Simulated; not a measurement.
The input, for the program:

```yaml
crystal:
  periodic: [false, false, false]
  atoms:
    - {symbol: Al, position_ang: [0.000541, 0.063105, 1.227494]}
    - {symbol: Mg, position_ang: [-0.000292, -0.010641, -1.475946]}
    - {symbol: H, position_ang: [0.047672, -0.277138, 2.711862]}
    - {symbol: H, position_ang: [-0.055105, -1.155529, 0.019657]}
basis:
  gaussian: {orbitals: 6-31G}
magnetization: {spin_polarized: true, initial_magnetization: 3}
correlation: {method: ccsdt, electrons: outside_noble_gas, diis_vectors: 4}
scf: {lower_state_search: full}
output: {forces: true}
```

```sh
$ dft run in.yaml --threads 1 --pin off --events-out ev --progress --plain --max-ram 2393MiB
```

Log:

```
607 factors; integrals over basis functions are off by at most 1.3e-7 eV
mean field evaluation 1: about -12041.0712 eV, gradient 6.7e0 eV
mean field evaluation 2: about -12041.0950 eV, gradient 6.7e0 eV
mean field evaluation 4: about -12042.3311 eV, gradient 1.2e0 eV
mean field evaluation 8: about -12042.3992 eV, gradient 5.7e-3 eV
mean field evaluation 16: about -12042.2885 eV, gradient 1.2e0 eV
mean field evaluation 32: about -12040.8376 eV, gradient 2.0e0 eV
mean field evaluation 64: about -12040.4438 eV, gradient 2.4e-3 eV
mean field evaluation 96: about -12039.0826 eV, gradient 9.8e-2 eV
mean field -12042.39924061 eV, -442.5500094609 hartree, gradient 2.6e-6 eV, S^2 3.753722; 4 other end points of the search recorded, 0 dependent functions left out
determinant -12042.39924061 eV, -442.5500094609 hartree, with singles and doubles -12043.92982348 eV, -442.6062573441 hartree
determinant -12040.44377830 eV, -442.4781475465 hartree, with singles and doubles -12041.85834090 eV, -442.5301317633 hartree
determinant -12039.90097094 eV, -442.4581997442 hartree, with singles and doubles -12041.53299974 eV, -442.5181756963 hartree
10 core orbitals not correlated: weight in the atoms' cores, before any rotation towards them, 1.000 or more for the frozen orbitals, at most 0.000 for the correlated occupied ones
reference -12042.39924061 eV, -442.5500094609 hartree; 5, 2 occupied and 15, 18 virtual orbitals, 607 factors
second order -1.04540869 eV of doubles, -0.00000000 eV of singles
cycle   1  -1.34072852 eV  change   -3.0e-1 eV  update   6.1e-2
cycle   2  -1.55730429 eV  change   -2.2e-1 eV  update   3.3e-2
cycle   3  -1.57847225 eV  change   -2.1e-2 eV  update   1.2e-2
cycle   4  -1.58146596 eV  change   -3.0e-3 eV  update   5.2e-3
cycle   5  -1.58140692 eV  change    5.9e-5 eV  update   2.2e-3
cycle   6  -1.58090710 eV  change    5.0e-4 eV  update   8.7e-4
cycle   7  -1.58082005 eV  change    8.7e-5 eV  update   4.0e-4
cycle   8  -1.58089884 eV  change   -7.9e-5 eV  update   1.9e-4
cycle   9  -1.58101356 eV  change   -1.1e-4 eV  update   9.9e-5
cycle  10  -1.58110223 eV  change   -8.9e-5 eV  update   5.4e-5
cycle  11  -1.58114290 eV  change   -4.1e-5 eV  update   2.8e-5
cycle  12  -1.58115634 eV  change   -1.3e-5 eV  update   1.5e-5
cycle  13  -1.58116035 eV  change   -4.0e-6 eV  update   8.3e-6
cycle  14  -1.58116000 eV  change    3.5e-7 eV  update   4.5e-6
cycle  15  -1.58115989 eV  change    1.1e-7 eV  update   2.5e-6
cycle  16  -1.58116000 eV  change   -1.1e-7 eV  update   1.4e-6
cycle  17  -1.58116025 eV  change   -2.6e-7 eV  update   7.9e-7
the calculation of the forces begins
Total energy: -12043.98040086 eV, -442.6081160285 hartree
Atom 0 at     0.000541     0.063105     1.227494 Å, force    -0.044153     0.484188    -0.827694 eV/Å
Atom 1 at    -0.000292    -0.010641    -1.475946 Å, force     0.004318     0.045633    -0.604152 eV/Å
Atom 2 at     0.047672    -0.277138     2.711862 Å, force     0.045038    -0.376993     1.368377 eV/Å
Atom 3 at    -0.055105    -1.155529     0.019657 Å, force    -0.005203    -0.152828     0.063468 eV/Å
Dipole moment:     0.010017     0.072162    -0.381042 e Å
```

Forces (eV/Å):
```
Al  -0.044  0.484 -0.828
Mg   0.004  0.046 -0.604
H    0.045 -0.377  1.368
H   -0.005 -0.153  0.063
```

Ran on 1 thread of AMD EPYC 9R45, shared host: 2.8 s wall, 0.14 GiB peak host memory.
